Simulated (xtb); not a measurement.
xtb input:

```bash
xtb mol.xyz --gfn 1 --sp --chrg -1 --uhf 0
```
mol.xyz:
```
3

O      1.06982681    -0.18778777     0.05497058
N     -0.00660330     0.46114076     0.01021508
O     -1.06404892    -0.21571040    -0.06390877
```

Q: What final total energy does it print?

A: -12.69334 Eh (GFN1-xTB).
